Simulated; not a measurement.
C4H7N can be A, `C1=NCCC1`, or B, `CC1=NC1C`.

Computed with an electronic-structure code on PBE0-D4/def2-TZVP structures; ΔE is electronic, products minus reactants. CBS: MP2 limit from def2 TZ/QZ plus the TZ coupled-cluster correction, frozen cores. DFT in def2-TZVPP. B3LYP here is the variant with VWN-RPA as its local correlation; programs differ in this.

Question: Which is lower in electronic energy at CCSD(T)/CBS, and by how much? (An estimate is asked.)

Answer: Computed: A, by 122.0 kJ/mol.

Question: Give E(B) − E(A) in kJ/mol with B3LYP-D4, PBE-D4, PBE0-D4, B2PLYP, CCSD/def2-TZVPP, r2SCAN-D4, CCSD(T)/def2-TZVPP. (An estimate is asked.)

Answer: the program gave: B3LYP-D4 115.8, PBE-D4 111.3, PBE0-D4 120.8, B2PLYP 114.3, CCSD/def2-TZVPP 123.8, r2SCAN-D4 114.3, CCSD(T)/def2-TZVPP 121.9. None reverses the order clearly.

Largest T1 diagnostic: 0.011.

In def2-TZVPP, CCSD(T) changes the Hartree–Fock value by −3.4 kJ/mol (the triples alone add −1.9 kJ/mol) and MP2 changes it by −9.7 kJ/mol. From PBE to PBE0 (25 % exact exchange), in def2-TZVPP and without D4, E(B) − E(A) moves by +10.1 kJ/mol.

Wall times of runs on species here (12 atoms): PBE-D4/def2-TZVPP single point (2 runs), 1.9 to 2.2 s each; PBE0-D4/def2-TZVP vibrational analysis, 2.2 min. They ran on 4 threads of Arm Neoverse V2. The hosts were shared with other jobs. The program was a development build.
